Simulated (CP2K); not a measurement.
# C2H3O+ (SMILES CC#[O+]) at PM6, part 2 of 2

CP2K 2026.2. The steps go on from the part before.

**3. Doublet neutral C2H3O at the same level**

job.inp reads:

```
&global
  project_name job
  run_type ENERGY_FORCE
  print_level MEDIUM
&end global

&force_eval
  method QUICKSTEP
  &dft
    multiplicity 2
    lsd T
    &qs
      method PM6
      eps_default 1.0E-10
      &se
        &coulomb
          cutoff [angstrom] 50
          rc_range [angstrom] 0
        &end coulomb
        &exchange
          cutoff [angstrom] 50
          rc_range [angstrom] 0
        &end exchange
      &end se
    &end qs
    # no periodic images
    &poisson
      periodic NONE
      poisson_solver ANALYTIC
    &end poisson
    &scf
      scf_guess ATOMIC
      eps_scf 1.0E-06
      max_scf 150
      &diagonalization
        algorithm STANDARD
      &end diagonalization
      &mixing
        method DIRECT_P_MIXING
        alpha 0.4
      &end mixing
    &end scf
    # extra output
    &print
      &moments
        periodic F
        reference COM
        max_moment 1
      &end moments
      &mo ON
        energies T
        occupation_numbers T
        ndigits 6
        &each
          qs_scf 0
        &end each
        add_last NUMERIC
      &end mo
      &hirshfeld OFF
      &end hirshfeld
    &end print
  &end dft
  &subsys
    &cell
      abc 18.7 18.6 18.1
      periodic NONE
    &end cell
    &coord
      C     -0.321600     0.308400    -0.192600
      C      0.617700    -0.592600     0.370000
      O      1.353900    -1.298000     0.810700
      H     -0.073700     0.447100    -1.253200
      H     -1.324100    -0.126000    -0.083500
      H     -0.252100     1.261200     0.348500
    &end coord
    &topology
      &center_coordinates
      &end center_coordinates
    &end topology
  &end subsys
  # extra output
  &print
    &forces ON
    &end forces
  &end print
&end force_eval
```

Started as:

```bash
OMP_NUM_THREADS=1 cp2k.psmp job.inp > job.out
```

The log of the run:

```text
CP2K| version string:                                       CP2K version 2026.2
 CP2K| Input file name                                                   job.inp

 GLOBAL| Basis set file name                                           BASIS_SET
 GLOBAL| Potential file name                                           POTENTIAL
 GLOBAL| Coordinate file name                                      __STD_INPUT__
 GLOBAL| Method name                                                        CP2K
 GLOBAL| Project name                                                        job
 GLOBAL| Run type                                                   ENERGY_FORCE
 GLOBAL| FFT library                                                       FFTW3
 GLOBAL| Diagonalization library                                       ScaLAPACK
 GLOBAL| Global print level                                               MEDIUM
 GLOBAL| Total number of message passing processes                             1
 GLOBAL| Number of threads for this process                                    1
 GLOBAL| CPU model name                                 Intel(R) Xeon(R) 6975P-C

 CELL| Volume [angstrom^3]:                                          6295.542000
 CELL| Vector a [angstrom]:      18.700     0.000     0.000   |a| =    18.700000
 CELL| Vector b [angstrom]:       0.000    18.600     0.000   |b| =    18.600000
 CELL| Vector c [angstrom]:       0.000     0.000    18.100   |c| =    18.100000
 CELL| Angle (b,c), alpha [degree]:                                    90.000000
 CELL| Angle (a,c), beta  [degree]:                                    90.000000
 CELL| Angle (a,b), gamma [degree]:                                    90.000000
 CELL| Numerically orthorhombic:                                             YES
 CELL| Periodicity                                                          NONE

 GENERATE|  Preliminary Number of Bonds generated:                             0
 GENERATE|  Achieved consistency in connectivity generation.

                                   2008 - 2015

 SEMIEMPIRICAL|                             Coulomb Integral cutoff/taper values
 SEMIEMPIRICAL| Cutoff [a.u.]                                             94.486
 SEMIEMPIRICAL| Taper  [a.u.]                                             94.486
 SEMIEMPIRICAL| Range  [a.u.]                                              0.000

 SEMIEMPIRICAL|                            Exchange Integral cutoff/taper values
 SEMIEMPIRICAL| Cutoff [a.u.]                                             94.486
 SEMIEMPIRICAL| Taper  [a.u.]                                             94.486
 SEMIEMPIRICAL| Range  [a.u.]                                              0.000

 ATOMIC KIND INFORMATION

  1. Atomic kind: C                                     Number of atoms:       2

     Orbital Basis Set                                             Carbon_STO-6G

       Number of orbital shell sets:                                           2
       Number of orbital shells:                                               2
       Number of primitive Cartesian functions:                               12
       Number of Cartesian basis functions:                                    4
       Number of spherical basis functions:                                    4
       Norm type:                                                              2

     AE Potential information for                                         Carbon
       Gaussian exponent of the core charge distribution:               3.373250
       Electronic configuration (s p d ...):                       2   2   0   0

  2. Atomic kind: O                                     Number of atoms:       1

     Orbital Basis Set                                             Oxygen_STO-6G

       Number of orbital shell sets:                                           2
       Number of orbital shells:                                               2
       Number of primitive Cartesian functions:                               12
       Number of Cartesian basis functions:                                    4
       Number of spherical basis functions:                                    4
       Norm type:                                                              2

     AE Potential information for                                         Oxygen
       Gaussian exponent of the core charge distribution:               3.753049
       Electronic configuration (s p d ...):                       2   4   0   0

  3. Atomic kind: H                                     Number of atoms:       3

     Orbital Basis Set                                           Hydrogen_STO-6G

       Number of orbital shell sets:                                           1
       Number of orbital shells:                                               1
       Number of primitive Cartesian functions:                                6
       Number of Cartesian basis functions:                                    1
       Number of spherical basis functions:                                    1
       Norm type:                                                              2

     AE Potential information for                                       Hydrogen
       Gaussian exponent of the core charge distribution:              12.500000
       Electronic configuration (s p d ...):                       1   0   0   0

 MOLECULE KIND INFORMATION

 All atoms are their own molecule, skipping detailed information

 TOTAL NUMBERS AND MAXIMUM NUMBERS

  Total number of            - Atomic kinds:                                   3
                             - Atoms:                                          6
                             - Shell sets:                                     9
                             - Shells:                                         9
                             - Primitive Cartesian functions:                 54
                             - Cartesian basis functions:                     15
                             - Spherical basis functions:                     15

  Maximum angular momentum of the orbital basis functions:                     1

 MODULE QUICKSTEP: ATOMIC COORDINATES IN ANGSTROM

   Atom Kind Element         X             Y             Z       Z(eff)     Mass
      1    1 C     6      9.013500      9.626800      9.078650   4.0000  12.0107
      2    1 C     6      9.952800      8.725800      9.641250   4.0000  12.0107
      3    2 O     8     10.689000      8.020400     10.081950   6.0000  15.9994
      4    3 H     1      9.261400      9.765500      8.018050   1.0000   1.0079
      5    3 H     1      8.011000      9.192400      9.187750   1.0000   1.0079
      6    3 H     1      9.083000     10.579600      9.619750   1.0000   1.0079

 SCF PARAMETERS         Density guess:                                    ATOMIC
                        --------------------------------------------------------
                        max_scf:                                             150
                        max_scf_history:                                       0
                        max_diis:                                              4
                        --------------------------------------------------------
                        eps_scf:                                        1.00E-06
                        eps_scf_history:                                0.00E+00
                        eps_diis:                                       1.00E-01
                        eps_eigval:                                     1.00E-05
                        --------------------------------------------------------
                        level_shift [a.u.]:                             0.000000
                        --------------------------------------------------------
                        Mixing method:                           DIRECT_P_MIXING
                        --------------------------------------------------------
                        No outer SCF

 PW_GRID| Information for grid number                                          1
 PW_GRID| Cutoff [a.u.]                                                      1.0
 PW_GRID| spherical cutoff:                                                   NO
 PW_GRID|   Bounds   1             -7       7                Points:          15
 PW_GRID|   Bounds   2             -7       7                Points:          15
 PW_GRID|   Bounds   3             -7       7                Points:          15
 PW_GRID| Volume element (a.u.^3)   12.59         Volume (a.u.^3)     42484.4238
 PW_GRID| Grid span                                                    FULLSPACE

 POISSON| Solver                                                        ANALYTIC
 POISSON| Periodicity                                                       NONE

 Extrapolation method: initial_guess

 Spin 1

 Number of electrons:                                                          9
 Number of occupied orbitals:                                                  9
 Number of molecular orbitals:                                                 9

 Spin 2

 Number of electrons:                                                          8
 Number of occupied orbitals:                                                  8
 Number of molecular orbitals:                                                 8

 Number of orbital functions:                                                 15
 Number of independent orbital functions:                                     15

 SCF WAVEFUNCTION OPTIMIZATION

  Step     Update method      Time    Convergence         Total energy    Change
  ------------------------------------------------------------------------------
     1 P_Mix/Diag. 0.40E+00    0.0     0.37619632       -16.6602973628 -1.67E+01
     2 P_Mix/Diag. 0.40E+00    0.0     0.23777901       -18.1475590129 -1.49E+00
     3 P_Mix/Diag. 0.40E+00    0.0     0.14701328       -19.2318671338 -1.08E+00
     4 P_Mix/Diag. 0.40E+00    0.0     0.09192123       -19.9567410861 -7.25E-01
     5 DIIS/Diag.  0.59E-02    0.0     0.07778614       -20.4202674660 -4.64E-01
     6 DIIS/Diag.  0.35E-02    0.0     0.00748044       -21.1623708889 -7.42E-01
     7 DIIS/Diag.  0.14E-02    0.0     0.01113191       -21.1624582928 -8.74E-05
     8 DIIS/Diag.  0.46E-02    0.0     0.00836848       -21.1622707491  1.88E-04
     9 DIIS/Diag.  0.11E-02    0.0     0.00267610       -21.1624804631 -2.10E-04
    10 DIIS/Diag.  0.23E-03    0.0     0.00059035       -21.1624976931 -1.72E-05
    11 DIIS/Diag.  0.15E-03    0.0     0.00069250       -21.1624985337 -8.41E-07
    12 DIIS/Diag.  0.31E-04    0.0     0.00012127       -21.1624989441 -4.10E-07
    13 DIIS/Diag.  0.76E-05    0.0     0.00002774       -21.1624989661 -2.19E-08
    14 DIIS/Diag.  0.11E-05    0.0     0.00000274       -21.1624989679 -1.88E-09
    15 DIIS/Diag.  0.64E-06    0.0     0.00000221       -21.1624989680 -5.30E-11
    16 DIIS/Diag.  0.12E-06    0.0     0.00000025       -21.1624989680 -1.61E-11

  *** SCF run converged in    16 steps ***

  Core-core repulsion energy [eV]:                            796.95006834565197
  Core Hamiltonian energy [eV]:                              -942.34484393109722
  Two-electron integral energy [eV]:                         -860.93221439415015
  Electronic energy [eV]:                                   -1372.81095112817229

  Total energy [eV]:                                         -575.86088278252032

  Atomic reference energy [eV]:                               575.45302599265926
  Heat of formation [kcal/mol]:                                -9.40540175634364

 MO| ALPHA EIGENVALUES AND OCCUPATION NUMBERS
 MO|
 MO|  Index      Eigenvalue [a.u.]        Eigenvalue [eV]             Occupation
 MO|      1              -1.273795             -34.661719               1.000000
 MO|      2              -1.021222             -27.788855               1.000000
 MO|      3              -0.729099             -19.839803               1.000000
 MO|      4              -0.620716             -16.890544               1.000000
 MO|      5              -0.617764             -16.810208               1.000000
 MO|      6              -0.542258             -14.755594               1.000000
 MO|      7              -0.524514             -14.272765               1.000000
 MO|      8              -0.516632             -14.058276               1.000000
 MO|      9              -0.274255              -7.462865               1.000000
 MO| Sum:                                                               9.000000
 MO| E(Fermi):           -0.274255 a.u.         -7.462865 eV

 MO| BETA EIGENVALUES AND OCCUPATION NUMBERS
 MO|
 MO|  Index      Eigenvalue [a.u.]        Eigenvalue [eV]             Occupation
 MO|      1              -1.237528             -33.674849               1.000000
 MO|      2              -1.016091             -27.649246               1.000000
 MO|      3              -0.710086             -19.322417               1.000000
 MO|      4              -0.605342             -16.472185               1.000000
 MO|      5              -0.584918             -15.916432               1.000000
 MO|      6              -0.527041             -14.341526               1.000000
 MO|      7              -0.508897             -13.847790               1.000000
 MO|      8              -0.489611             -13.323005               1.000000
 MO| Sum:                                                               8.000000
 MO| E(Fermi):           -0.489611 a.u.        -13.323005 eV

 POPULATION ANALYSIS

 # Atom  Element  Kind  Atomic population (alpha,beta)   Net charge  Spin moment
      1     C        1           2.193672     2.232178    -0.425849    -0.038506
      2     C        1           2.294872     1.622990     0.082138     0.671883
      3     O        2           3.273166     2.941667    -0.214833     0.331499
      4     H        3           0.403702     0.403381     0.192917     0.000322
      5     H        3           0.419869     0.399221     0.180910     0.020648
      6     H        3           0.414719     0.400564     0.184716     0.014155
 # Total charge and spin         9.000000     8.000000     0.000000

 SE_DIPOLE| Dipole type                                             non-periodic
 SE_DIPOLE| Moment [a.u.]           0.65021941      -0.64243136       0.41692570
 SE_DIPOLE| Moment [Debye]          1.65269274      -1.63289749       1.05971933
 SE_DIPOLE| Derivative [a.u.]       0.00000000       0.00000000       0.00000000

 ENERGY| Total FORCE_EVAL ( QS ) energy [hartree]            -21.162498968011331

 FORCES| Atomic forces [hartree/bohr]
 FORCES|   Atom     x               y               z               |f|
 FORCES|      1  1.72689638E-03 -3.72016729E-03  4.13003353E-03   5.82056636E-03
 FORCES|      2 -6.52146272E-02  6.37897426E-02 -4.11138738E-02   1.00062128E-01
 FORCES|      3  7.96354633E-02 -7.63272442E-02  4.77556604E-02   1.20200908E-01
 FORCES|      4 -3.56795138E-03  4.57171318E-03 -4.80287101E-03   7.52983455E-03
 FORCES|      5 -8.03921371E-03  4.17330018E-03 -3.60807955E-03   9.75005792E-03
 FORCES|      6 -4.54056738E-03  7.51265559E-03 -2.36086955E-03   9.09012932E-03
 FORCES| Sum    -1.04083409E-17  1.31838984E-16 -3.26128013E-16
 FORCES| Total atomic force                                       3.51922339E-16

 MEMORY| Estimated peak process memory [MiB]                                 188

 -------------------------------------------------------------------------------
 ----                             MULTIGRID INFO                            ----
 -------------------------------------------------------------------------------
 total grid count     :           930              cutoff [a.u.]            1.00

 -------------------------------------------------------------------------------
 -                                                                             -
 -                                T I M I N G                                  -
 -                                                                             -
 -------------------------------------------------------------------------------
 SUBROUTINE                       CALLS  ASD         SELF TIME        TOTAL TIME
                                MAXIMUM       AVERAGE  MAXIMUM  AVERAGE  MAXIMUM
 CP2K                                 1  1.0    0.004    0.004    0.049    0.049
 qs_forces                            1  2.0    0.000    0.000    0.039    0.039
 qs_energies                          1  3.0    0.000    0.000    0.037    0.037
 scf_env_do_scf                       1  4.0    0.000    0.000    0.035    0.035
 scf_env_do_scf_inner_loop           16  5.0    0.001    0.001    0.035    0.035
 qs_scf_new_mos                      16  6.0    0.000    0.000    0.026    0.026
 calculate_dm_sparse                 32  7.0    0.000    0.000    0.014    0.014
 cp_dbcsr_plus_fm_fm_t               32  8.0    0.000    0.000    0.014    0.014
 dbcsr_multiply_generic              32  9.0    0.001    0.001    0.011    0.011
 rebuild_ks_matrix                   17  6.8    0.000    0.000    0.007    0.007
 build_se_fock_matrix                17  7.8    0.000    0.000    0.007    0.007
 qs_ks_update_qs_env                 16  6.0    0.000    0.000    0.007    0.007
 build_fock_matrix_coulomb           17  8.8    0.001    0.001    0.006    0.006
 make_m2s                            64 10.0    0.000    0.000    0.005    0.005
 copy_dbcsr_to_fm                    32  7.0    0.000    0.000    0.005    0.005
 -------------------------------------------------------------------------------

 -------------------------------------------------------------------------------
```

It took 1.1 s on 1 thread of Intel Xeon 6975P-C (Granite Rapids), shared host; peak memory 0.18 GiB.

**4. Summary of results**

The summary covers parts 1 to 2.

Level: PM6.

```
                                                        quantity           value
                                    singlet C2H3O+: total energy    -20.89877 Eh
       singlet C2H3O+: heat of formation at this unrelaxed shape  156.1 kcal/mol
                        singlet C2H3O+: largest force on an atom      2.570 eV/Å
                             doublet neutral C2H3O: total energy    -21.16250 Eh
                            doublet neutral C2H3O: dipole moment          2.55 D
       doublet neutral C2H3O: HOMO energy (highest over α and β)        -7.46 eV
doublet neutral C2H3O: heat of formation at this unrelaxed shape   -9.4 kcal/mol
                 doublet neutral C2H3O: largest force on an atom      6.181 eV/Å
             vertical electron affinity (to the doublet neutral)        7.176 eV
```

**Reading.** At fixed nuclei the extra electron is bound by 7.18 eV (165 kcal/mol). The largest force (singlet C2H3O+) is 2.57 eV/Å: the shape isn't a stationary point for this species at this level. 
